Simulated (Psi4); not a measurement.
# CH3NO (formaldoxime): B3LYP/def2-TZVP (sweep point 7)

Aim: the vertical ionisation energy of CH3NO (formaldoxime) at B3LYP/def2-TZVP (sweep point 7), from 2 runs. Input form: a Python script.

The calculation is run with Psi4 1.11.

4 further runs of the same task are left out: 4 set aside as unsound or not needed.

**1. The molecule**

The species is CH3NO (6 atoms), meant as a singlet with charge 0. As SMILES, `C=NO`. Geometry: relaxed at GFN2-xTB. This is one conformer, not always the lowest.

Bond lengths: C1–N2 1.256 Å, N2–O3 1.388 Å, C1–H4 1.076 Å, C1–H5 1.086 Å, O3–H6 0.968 Å. Angles: C1–N2–O3 116.0°, N2–C1–H4 116.5°, N2–C1–H5 124.3°, N2–O3–H6 104.7°, H4–C1–H5 119.2°.

**2. The energy at B3LYP/def2-TZVP (sweep point 7)**

Contents of calc.py:

```python
import psi4

psi4.set_memory('1600 MB')
psi4.set_num_threads(1)
psi4.core.set_output_file('psi4.out', False)

geom = psi4.geometry("""
0 1
C     -1.22259611     0.54254037    -1.01688052
N     -0.09348475    -1.04581223     0.33801531
O      2.11666333    -0.21830116     1.48196102
H     -2.93882648    -0.08220309    -1.90943597
H     -0.57596963     2.46635715    -1.32707907
H      2.71419474    -1.66258104     2.43340033
units au
symmetry c1
""")

psi4.set_options({
    'basis': 'def2-TZVP',
    'puream': True,
    'scf_type': 'pk',
    'dft_radial_points': 150,
    'dft_spherical_points': 974,
})

e = psi4.energy('B3LYP', molecule=geom)
print(f'total energy {e:.8f} hartree = {e * 27.211386:.5f} eV')
```

Run with:

```
$ python calc.py
```

psi4.out:

```text
[...]
  Running in c1 symmetry.
[...]
  Nuclear repulsion =   70.874148074418073
[...]
  Multiplicity = 1
[...]
  Nalpha       = 12
  Nbeta        = 12
[...]
    Number of basis functions: 111
[...]
   @RKS iter   1:  -169.68851606968016   -3.32841e-01   6.03357e-03 ADIIS/DIIS
[...]
   @RKS iter   8:  -169.88796178022440   -9.46596e-08   7.05583e-07 DIIS
[...]
    Orbital Energies [Eh]
    ---------------------
    Doubly Occupied:
       1A    -19.177350     2A    -14.377520     3A    -10.206934
       4A     -1.095696     5A     -0.875058     6A     -0.622215
       7A     -0.540523     8A     -0.478037     9A     -0.431941
      10A     -0.424252    11A     -0.283570    12A     -0.281614
[...]
  @RKS Final Energy:  -169.88796178022440
   => Energetics <=
    Nuclear Repulsion Energy =             70.8741480744180734
    One-Electron Energy =                -371.1453360561704926
    Two-Electron Energy =                 148.1790068996248237
    DFT Exchange-Correlation Energy =     -17.7957806980968272
    Empirical Dispersion Energy =           0.0000000000000000
    VV10 Nonlocal Energy =                  0.0000000000000000
    Total Energy =                       -169.8879617802244013
[...]
 Multipole Moments:
 ------------------------------------------------------------------------------------
     Multipole            Electronic (a.u.)      Nuclear  (a.u.)        Total (a.u.)
 ------------------------------------------------------------------------------------
 L = 1.  Multiply by 2.5417464519 to convert [e a0] to [Debye]
 Dipole X            :          0.9100382           -0.9562612           -0.0462230
 Dipole Y            :         -0.6830451            0.7195309            0.0364858
 Dipole Z            :          0.8622458           -0.9054154           -0.0431697
 Magnitude           :                                                    0.0730164
[...]
```

On the terminal:

```text
total energy -169.88796178 hartree = -4622.88690 eV
```

Run time: 32 s. Hardware: 1 thread of Intel Xeon Platinum 8375C at 2.90GHz (Ice Lake), shared host; peak memory 0.69 GiB.

**3. The doublet cation, same level**

Contents of calc.py:

```python
import psi4

psi4.set_memory('1600 MB')
psi4.set_num_threads(1)
psi4.set_output_file('run.log', False)

geom = psi4.geometry("""
1 2
C     -1.22259611     0.54254037    -1.01688052
N     -0.09348475    -1.04581223     0.33801531
O      2.11666333    -0.21830116     1.48196102
H     -2.93882648    -0.08220309    -1.90943597
H     -0.57596963     2.46635715    -1.32707907
H      2.71419474    -1.66258104     2.43340033
units au
symmetry c1
""")

psi4.set_options(dict(reference='uks', puream=True, scf_type='pk', dft_radial_points=150, dft_spherical_points=974, maxiter=150))

E = psi4.energy("b3lyp/def2-TZVP", molecule=geom)
print(f'total energy {E:.8f} hartree = {E * 27.211386:.5f} eV')
```

Run with:

```
$ python calc.py
```

run.log:

```text
[...]
  Running in c1 symmetry.
[...]
  Nuclear repulsion =   70.874148074418073
[...]
  Multiplicity = 2
[...]
  Nalpha       = 12
  Nbeta        = 11
[...]
    Number of basis functions: 111
[...]
   @UKS iter   1:  -169.38465375405616   -2.89784e-02   4.73858e-03 ADIIS/DIIS
[...]
   @UKS iter  10:  -169.49876579092685   -8.19924e-07   8.74774e-07 DIIS
[...]
   @S^2 Observed:                7.611307477E-01
[...]
    Orbital Energies [Eh]
    ---------------------
    Alpha Occupied:
       1A    -19.501315     2A    -14.759218     3A    -10.520649
       4A     -1.417229     5A     -1.202701     6A     -0.925356
       7A     -0.861634     8A     -0.803015     9A     -0.740457
      10A     -0.726090    11A     -0.648726    12A     -0.586115
    Alpha Virtual:
      13A     -0.314862    14A     -0.216224    15A     -0.166769
      16A     -0.128523    17A     -0.093082    18A     -0.056439
      19A     -0.008701    20A      0.004727    21A      0.055821
      22A      0.085414    23A      0.151208    24A      0.151615
      25A      0.191001    26A      0.200867    27A      0.211126
[...]
  @UKS Final Energy:  -169.49876579092685
   => Energetics <=
    Nuclear Repulsion Energy =             70.8741480744180734
    One-Electron Energy =                -363.6236199450055437
    Two-Electron Energy =                 140.7540605908689315
    DFT Exchange-Correlation Energy =     -17.5033545112083395
    Empirical Dispersion Energy =           0.0000000000000000
    VV10 Nonlocal Energy =                  0.0000000000000000
    Total Energy =                       -169.4987657909268535
[...]
 Multipole Moments:
 ------------------------------------------------------------------------------------
     Multipole            Electronic (a.u.)      Nuclear  (a.u.)        Total (a.u.)
 ------------------------------------------------------------------------------------
 L = 1.  Multiply by 2.5417464519 to convert [e a0] to [Debye]
 Dipole X            :          0.5265719           -0.9562612           -0.4296893
 Dipole Y            :         -0.7863248            0.7195309           -0.0667939
 Dipole Z            :          0.6483782           -0.9054154           -0.2570372
 Magnitude           :                                                    0.5051360
[...]
```

The script printed:

```text
total energy -169.49876579 hartree = -4612.29634 eV
```

Wall time 57 s (1 thread of Intel Xeon Platinum 8375C at 2.90GHz (Ice Lake), shared host); peak memory 0.7 GiB.

**4. Results**

At B3LYP/def2-TZVP (sweep point 7):

| quantity | value |
| --- | --- |
| singlet CH3NO: total energy | -169.88796 Eh |
| singlet CH3NO: dipole moment | 0.19 D |
| singlet CH3NO: HOMO energy | -7.66 eV |
| singlet CH3NO: LUMO energy | -0.47 eV |
| singlet CH3NO: HOMO–LUMO gap | 7.19 eV |
| doublet cation: total energy | -169.49877 Eh |
| doublet cation: HOMO energy (highest over α and β) | -15.70 eV |
| doublet cation: LUMO energy (lowest over α and β) | -13.46 eV |
| doublet cation: ⟨S²⟩ | 0.761 |
| vertical ionisation energy (to the doublet cation) | 10.591 eV |

Removing an electron at fixed nuclei costs 10.59 eV (1022 kJ/mol). −ε(HOMO) before ionisation, 7.66 eV, is 2.93 eV below this ionisation energy.
